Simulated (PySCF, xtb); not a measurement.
Bonds broken one at a time in the series NC-X. Gas-phase values, no solvent. Strings in code marks are SMILES.

Quantity: homolytic bond dissociation enthalpy at 298 K (no spin–orbit term), in kcal/mol. Thermal and zero-point terms are GFN2-xTB rigid-rotor harmonic values (xtb).

Level 1: B3LYP/6-311+G** // PBE-D3(BJ)/def2-TZVP (PySCF)
Level 2: BP86/6-31G* // PBE-D3(BJ)/def2-TZVP (PySCF)
Level 3: M06-2X/6-31G* // PBE-D3(BJ)/def2-TZVP (PySCF)
Level 4: SVWN5/6-31G* // PBE-D3(BJ)/def2-TZVP (PySCF)

| species | level 1 | level 2 | level 3 | level 4 |
|---|---|---|---|---|
| C–Si bond of `N#C[SiH3]`, giving `[C]#N` and `[SiH3]` | 118.6 | 115.4 | 123.3 | 129.7 |
| C–C bond of `C=CC#N`, giving `[CH]=C` and `[C]#N` | 130.8 | 132.2 | 138.1 | 152.0 |
| C–C bond of `CC(=O)C#N`, giving `C[C]=O` and `[C]#N` | 103.6 | 105.9 | 112.8 | 124.5 |
